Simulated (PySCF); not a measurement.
# SiN2H6 (SMILES NN[SiH3]) at 3 levels

We compute a comparison of 3 runs (HF/pc-0, HF/pc-1, HF/aug-pc-1) of SiN2H6. 

Program for the calculation: PySCF 2.14.0.

### 1 The system as given

SiN2H6: 9 atoms, total charge 0, spin state singlet. As SMILES, `NN[SiH3]`. The shape is that of a PBE0-D4/def2-TZVP optimisation. This is one conformer, not always the lowest.

Bond lengths: N1–N2 1.407 Å, N2–Si3 1.714 Å, N1–H4 1.014 Å, N1–H5 1.013 Å, N2–H6 1.005 Å, Si3–H7 1.494 Å, Si3–H8 1.491 Å, Si3–H9 1.486 Å. Some angles: N1–N2–Si3 123.5°, N1–N2–H6 112.1°, Si3–N2–H6 123.5°, N2–N1–H4 110.8°, N2–N1–H5 110.1°, N2–Si3–H7 112.3°, N2–Si3–H8 110.9°, N2–Si3–H9 107.1°, H4–N1–H5 108.5°, H7–Si3–H8 106.4°.

### 2 The response to a field at HF/pc-0 (run 1)

The input, input.py:

```python
import numpy
from pyscf import gto
from pyscf.prop.polarizability import rhf

mol = gto.M(
    atom='''
N     -1.055979     1.747997    -2.273530
N     -0.539517     1.338304     0.301789
Si     0.771764    -1.391972     1.450365
H      0.506258     1.438648    -3.340091
H     -2.438692     0.562382    -2.864069
H     -0.713372     2.927753     1.326210
H      3.267714    -1.965315     0.263806
H     -0.887793    -3.604275     0.915572
H      1.089427    -1.053144     4.219758
''',
    charge=0,
    max_memory=1860,
    spin=0,
    basis='pc-0',
    verbose=3,
    unit='bohr',
)

myscf = mol.RHF()
myscf.conv_tol = 1e-10
myscf.kernel()
if not myscf.converged:
    myscf = myscf.newton().run(myscf.mo_coeff, myscf.mo_occ)

etot = myscf.e_tot
print('Final energy', etot)
pol = rhf.Polarizability(myscf)
alpha = pol.polarizability()
print('isotropic polarizability %.4f bohr^3' % (numpy.trace(alpha) / 3))
alpha_w = pol.polarizability_with_freq(freq=0.0774)
beta = pol.hyper_polarizability()
```

On the command line:

```bash
OMP_NUM_THREADS=1 python input.py
```

The program printed:

```text
converged SCF energy = -400.776969870443
Final energy -400.7769698704434
isotropic polarizability 32.9428 bohr^3
```

It took 3.6 s on 1 thread of Arm Neoverse V1, shared host; peak memory 0.12 GiB.

### 3 The polarisability at HF/pc-1 (run 2)

The input, job.py:

```python
import numpy
from pyscf import gto
from pyscf.prop.polarizability import rhf

molecule = gto.Mole()
molecule.atom = '''
N     -1.055979     1.747997    -2.273530
N     -0.539517     1.338304     0.301789
Si     0.771764    -1.391972     1.450365
H      0.506258     1.438648    -3.340091
H     -2.438692     0.562382    -2.864069
H     -0.713372     2.927753     1.326210
H      3.267714    -1.965315     0.263806
H     -0.887793    -3.604275     0.915572
H      1.089427    -1.053144     4.219758
'''
molecule.verbose = 3
molecule.basis = 'pc-1'
molecule.unit = 'bohr'
molecule.max_memory = 1860
molecule.build()

myscf = molecule.RHF()
myscf.conv_tol = 1e-10
myscf.kernel()
if not myscf.converged:
    myscf = myscf.newton().run(myscf.mo_coeff, myscf.mo_occ)

energy = myscf.e_tot
print('E(%s) = %.9f' % ('HF', energy))
pol = rhf.Polarizability(myscf)
alpha = pol.polarizability()
print('isotropic polarizability %.4f bohr^3' % (numpy.trace(alpha) / 3))
alpha_w = pol.polarizability_with_freq(freq=0.0774)
beta = pol.hyper_polarizability()
```

On the command line:

```bash
OMP_NUM_THREADS=1 python job.py
```

The program printed:

```text
converged SCF energy = -401.252382764662
E(HF) = -401.252382765
isotropic polarizability 35.9660 bohr^3
```

Wall time 17 s (1 thread of Arm Neoverse V1, shared host); peak memory 0.15 GiB.

### 4 The response to a field at HF/aug-pc-1 (run 3)

Changes to input.py since step 2:

```diff
@@ -1,3 +1,3 @@
 import numpy
-from pyscf import gto
+from pyscf import gto, scf
 from pyscf.prop.polarizability import rhf
@@ -16,19 +16,18 @@
 ''',
-    charge=0,
-    max_memory=1860,
     spin=0,
-    basis='pc-0',
     verbose=3,
     unit='bohr',
+    basis='aug-pc-1',
+    max_memory=1860,
 )
 
-myscf = mol.RHF()
-myscf.conv_tol = 1e-10
-myscf.kernel()
-if not myscf.converged:
-    myscf = myscf.newton().run(myscf.mo_coeff, myscf.mo_occ)
+mf = scf.RHF(mol)
+mf.conv_tol = 1e-10
+mf.kernel()
+if not mf.converged:
+    mf = mf.newton().run(mf.mo_coeff, mf.mo_occ)
 
-etot = myscf.e_tot
-print('Final energy', etot)
-pol = rhf.Polarizability(myscf)
+e_final = mf.e_tot
+print('E = %.10f Eh' % e_final)
+pol = rhf.Polarizability(mf)
 alpha = pol.polarizability()
```

On the command line:

```bash
OMP_NUM_THREADS=1 python input.py
```

The program printed:

```text
converged SCF energy = -401.264280742275
E = -401.2642807423 Eh
isotropic polarizability 43.6168 bohr^3
```

Wall time 2.4 min (1 thread of Arm Neoverse V1, shared host); peak memory 0.37 GiB.

### 5 The series

| run | level | energy (Eh) | dipole moment (D) | HOMO energy (eV) | LUMO energy (eV) | wall time |
| --- | --- | --- | --- | --- | --- | --- |
| 1 | HF/pc-0 | -400.776970 | 0.96 | -10.38 | 5.17 | 3.6 s |
| 2 | HF/pc-1 | -401.252383 | 0.54 | -10.51 | 3.82 | 17 s |
| 3 | HF/aug-pc-1 | -401.264281 | 0.46 | -10.49 | 0.79 | 2.4 min |

### 6 Summary of results

```
                                   quantity          value
                        run 3: total energy  -401.26428 Eh
                       run 3: dipole moment         0.46 D
                         run 3: HOMO energy      -10.49 eV
                         run 3: LUMO energy        0.79 eV
                       run 3: HOMO–LUMO gap       11.28 eV
          run 3: mean static polarisability     43.6 bohr³
run 3: mean polarisability at ω = 0.0774 Eh     44.8 bohr³
```

The dipole moment (its size) runs from 0.46 D (HF/aug-pc-1) to 0.96 D (HF/pc-0). The HOMO–LUMO gap runs from 11.28 eV (HF/aug-pc-1) to 15.54 eV (HF/pc-0). All runs together took 2.7 min, the longest 2.4 min.
